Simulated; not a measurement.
Chalcopyrite AgAlS2, treated with RPBE (plane waves, PAW).

Run with plane-wave cutoff 520 eV, 8×8×8 k mesh, Fermi–Dirac smearing 0.01 eV, no spin polarisation, scalar-relativistic PAW data made under PBE.

Computed points:

| V (Å³/atom) | E − E_lowest (meV/atom) | P (GPa) |
|---|---|---|
| 21.612 | 6.69 | 2.470 |
| 22.062 | 1.62 | 1.166 |
| 22.513 | 0.00 | 0.007 |
| 22.963 | 1.46 | -1.024 |
| 23.413 | 5.64 | -1.938 |

Task: What bulk modulus B0 and pressure derivative B′ does a third-order Birch–Murnaghan fit give?

Result: V0 = 22.515 Å³/atom, B0 = 54.5 GPa, B′ = 4.9 (fit to the energies at full precision).

Shape and atoms are relaxed at each volume.

Note: the volume lies 8 % above that of the published cell; the bulk modulus comes from volumes at which shape and atoms were relaxed.

Computing time: roughly 19 core-minutes.
